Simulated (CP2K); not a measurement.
# BF2 (SMILES F[B]F) at UB3LYP/6-31G(d) (spherical functions)

What is the vertical ionisation energy of BF2 at UB3LYP/6-31G* (spherical functions)? 

The results are computed with CP2K 2026.2.

**1. The structure to begin with**

BF2 has 3 atoms, charge 0, and is taken as a doublet. SMILES: `F[B]F`. The coordinates come from a PBE0-D4/def2-TZVP relaxation.

Bond lengths: F1–B2 1.306 Å, B2–F3 1.306 Å. Angles: F1–B2–F3 121.1°.

**2. A single-point energy at UB3LYP/6-31G(d) (spherical functions)**

qs.inp reads:

```
&FORCE_EVAL
  METHOD QS
  &DFT
    BASIS_SET_FILE_NAME ./6_31gs.basis
    POTENTIAL_FILE_NAME POTENTIAL
    MULTIPLICITY 2
    UKS T
    # Quickstep
    &QS
      METHOD GAPW
      EPS_DEFAULT 1.0E-10
    &END QS
    # plane-wave cutoff in Ry
    &MGRID
      CUTOFF 280
      REL_CUTOFF 50
      NGRIDS 4
    &END MGRID
    &POISSON
      PERIODIC NONE
      POISSON_SOLVER MULTIPOLE
    &END POISSON
    &SCF
      SCF_GUESS ATOMIC
      EPS_SCF 1.0E-06
      MAX_SCF 40
      &OT
        MINIMIZER DIIS
        PRECONDITIONER FULL_ALL
      &END OT
      &OUTER_SCF
        EPS_SCF 1.0E-06
        MAX_SCF 5
      &END OUTER_SCF
    &END SCF
    &XC
      &XC_FUNCTIONAL
        &HYB_GGA_XC_B3LYP
        &END HYB_GGA_XC_B3LYP
      &END XC_FUNCTIONAL
      &HF
        FRACTION 0.2
        &SCREENING
          EPS_SCHWARZ 1.0E-10
        &END SCREENING
        &MEMORY
          MAX_MEMORY 1050
        &END MEMORY
      &END HF
    &END XC
    &PRINT
      &MOMENTS
        PERIODIC F
        REFERENCE COM
        MAX_MOMENT 1
      &END MOMENTS
      &MO_CUBES
        NLUMO 3
        NHOMO -1
        WRITE_CUBE F
      &END MO_CUBES
      &LOWDIN ON
      &END LOWDIN
      &HIRSHFELD OFF
      &END HIRSHFELD
      &MO_MOLDEN ON
        NDIGITS 8
        NLUMO 3
      &END MO_MOLDEN
    &END PRINT
  &END DFT
  # structure
  &SUBSYS
    &CELL
      ABC 8.3 8.8 7.5
      PERIODIC NONE
    &END CELL
    &COORD
      F      4.808000     3.508400     3.996650
      B      4.573900     4.793200     4.017950
      F      3.492000     5.291600     3.482050
    &END COORD
    &KIND F
      BASIS_SET 6-31Gs
      POTENTIAL ALL
      LEBEDEV_GRID 194
      RADIAL_GRID 100
    &END KIND
    &KIND B
      BASIS_SET 6-31Gs
      POTENTIAL ALL
      LEBEDEV_GRID 194
      RADIAL_GRID 100
    &END KIND
  &END SUBSYS
&END FORCE_EVAL

&GLOBAL
  PROJECT qs
  RUN_TYPE ENERGY
  PRINT_LEVEL MEDIUM
&END GLOBAL
```

Command:

```sh
$ OMP_NUM_THREADS=1 cp2k.psmp qs.inp > qs.out
```

Standard output:

```text
CP2K| version string:                                       CP2K version 2026.2
[...]
 GLOBAL| Method name                                                        CP2K
[...]
 GLOBAL| Run type                                                         ENERGY
[...]
 DFT| Spin unrestricted (spin-polarized) Kohn-Sham calculation               UKS
 DFT| Multiplicity                                                             2
[...]
 DFT| Charge                                                                   0
[...]
 FUNCTIONAL| HYB_GGA_XC_B3LYP:
[...]
 QS| Method:                                                                GAPW
[...]
 QS| Density cutoff [a.u.]:                                                140.0
[...]
 QS| Relative density cutoff [a.u.]:                                        25.0
[...]
                             - Atoms:                                          3
[...]
                             - Spherical basis functions:                     42
[...]
 Number of electrons:                                                         12
[...]
     1 OT DIIS     0.15E+00    3.2     0.21613015      -215.0725572022 -2.15E+02
[...]
     7 OT DIIS     0.15E+00    2.4     0.00000057      -224.5597431003 -3.05E-10
  *** SCF run converged in     7 steps ***
[...]
  Overlap energy of the core charge distribution:               0.00001373790659
  Self energy of the core charge distribution:               -225.37911717840331
  Core Hamiltonian energy:                                    -15.67205241314584
  Hartree energy:                                              29.69844341745399
  Exchange-correlation energy:                                 -6.73852700968874
  Hartree-Fock Exchange energy:                                -4.81812478494650
[...]
                     Mulliken Population Analysis
 #  Atom  Element  Kind  Atomic population (alpha,beta) Net charge  Spin moment
       1     F        1         4.621427     4.587514    -0.208941     0.033913
       2     B        2         2.757139     1.824933     0.417928     0.932207
       3     F        1         4.621434     4.587553    -0.208987     0.033880
 # Total charge and spin       12.000000    11.000000     0.000000     1.000000
[...]
  Dipole moment [Debye]
    X=  0.1480005E+00 Y=  0.1395087E+00 Z=  0.9710085E-01  Total=      0.2253784
[...]
 HOMO - LUMO gap [eV] :    9.668077
 ENERGY| Total FORCE_EVAL ( QS ) energy [hartree]           -224.559743100256100
[...]
```

It took 1.9 min on 1 thread of Arm Neoverse N1, shared host; peak memory 0.45 GiB.

**3. The singlet cation at the same level**

run.inp reads:

```
&global
  project_name run
  run_type ENERGY
  print_level MEDIUM
&end global

&force_eval
  method QS
  &dft
    basis_set_file_name ./6_31gs.basis
    potential_file_name POTENTIAL
    charge 1
    &qs
      method GAPW
      eps_default 1.0E-10
    &end qs
    &mgrid
      cutoff 280
      rel_cutoff 50
      ngrids 4
    &end mgrid
    &poisson
      periodic NONE
      poisson_solver MULTIPOLE
    &end poisson
    &scf
      scf_guess ATOMIC
      eps_scf 1.0E-07
      max_scf 100
      added_mos 3
      &diagonalization
        algorithm STANDARD
      &end diagonalization
      &mixing
        method DIRECT_P_MIXING
        alpha 0.4
      &end mixing
    &end scf
    &xc
      &xc_functional
        &hyb_gga_xc_b3lyp
        &end hyb_gga_xc_b3lyp
      &end xc_functional
      &hf
        fraction 0.2
        &screening
          eps_schwarz 1.0E-10
        &end screening
        &memory
          max_memory 1050
        &end memory
      &end hf
    &end xc
    &print
      &moments
        periodic F
        reference COM
        max_moment 1
      &end moments
      &mo ON
        energies T
        occupation_numbers T
        ndigits 6
        &each
          qs_scf 0
        &end each
        add_last NUMERIC
      &end mo
      &lowdin ON
      &end lowdin
      &hirshfeld OFF
      &end hirshfeld
    &end print
  &end dft
  &subsys
    &cell
      abc 8.3 8.8 7.5
      periodic NONE
    &end cell
    &coord
      SCALED T
      F    0.57927711   0.39868182   0.53288667
      B    0.55107229   0.54468182   0.53572667
      F    0.42072289   0.60131818   0.46427333
    &end coord
    &kind F
      basis_set 6-31Gs
      potential ALL
      lebedev_grid 194
      radial_grid 100
    &end kind
    &kind B
      basis_set 6-31Gs
      potential ALL
      lebedev_grid 194
      radial_grid 100
    &end kind
  &end subsys
&end force_eval
```

Command:

```sh
$ OMP_NUM_THREADS=1 cp2k.psmp -i run.inp -o run.out
```

Standard output:

```text
CP2K| version string:                                       CP2K version 2026.2
[...]
 GLOBAL| Method name                                                        CP2K
[...]
 GLOBAL| Run type                                                         ENERGY
[...]
 DFT| Spin restricted Kohn-Sham (RKS) calculation                            RKS
 DFT| Multiplicity                                                             1
[...]
 DFT| Charge                                                                   1
[...]
 FUNCTIONAL| HYB_GGA_XC_B3LYP:
[...]
 QS| Method:                                                                GAPW
[...]
 QS| Density cutoff [a.u.]:                                                140.0
[...]
 QS| Relative density cutoff [a.u.]:                                        25.0
[...]
                             - Atoms:                                          3
[...]
                             - Spherical basis functions:                     42
[...]
 Number of electrons:                                                         22
[...]
     1 P_Mix/Diag. 0.40E+00    2.2     0.85243322      -219.0920902650 -2.19E+02
[...]
    15 DIIS/Diag.  0.29E-06    1.3     0.00000007      -224.1891563123  4.26E-13
  *** SCF run converged in    15 steps ***
[...]
  Overlap energy of the core charge distribution:               0.00001373790280
  Self energy of the core charge distribution:               -225.37911717840331
  Core Hamiltonian energy:                                    -16.41558241108113
  Hartree energy:                                              30.45363080242853
  Exchange-correlation energy:                                 -6.44882694053990
  Hartree-Fock Exchange energy:                                -4.72951238210707
[...]
                     Mulliken Population Analysis
 #  Atom  Element  Kind  Atomic population                           Net charge
       1     F        1          9.024488                             -0.024488
       2     B        2          3.950201                              1.049799
       3     F        1          9.025311                             -0.025311
 # Total charge                             22.000000                  1.000000
[...]
  Dipole moment [Debye]
    X=  0.2203497E+01 Y=  0.2043689E+01 Z=  0.1452430E+01  Total=      3.3379057
 ENERGY| Total FORCE_EVAL ( QS ) energy [hartree]           -224.189156312300810
[...]
```

Run time: 21 s. Hardware: 1 thread of Arm Neoverse N1, shared host; peak memory 0.38 GiB.

**4. Outcome**

At UB3LYP/6-31G* (spherical functions):

| quantity | value |
| --- | --- |
| doublet BF2: total energy | -224.55974 Eh |
| doublet BF2: dipole moment | 0.23 D |
| doublet BF2: HOMO energy (highest over α and β) | -6.38 eV |
| doublet BF2: LUMO energy (lowest over α and β) | -1.95 eV |
| doublet BF2: ⟨S²⟩ | 0.751 |
| singlet cation: total energy | -224.18916 Eh |
| singlet cation: HOMO energy | -20.72 eV |
| singlet cation: LUMO energy | -13.48 eV |
| singlet cation: HOMO–LUMO gap | 7.24 eV |
| vertical ionisation energy (to the singlet cation) | 10.084 eV |

What this shows: The vertical ionisation energy comes to 10.08 eV (973 kJ/mol). Mulliken charges (doublet BF2) run from -0.21 on F3 to +0.42 on B2; they depend strongly on the basis.
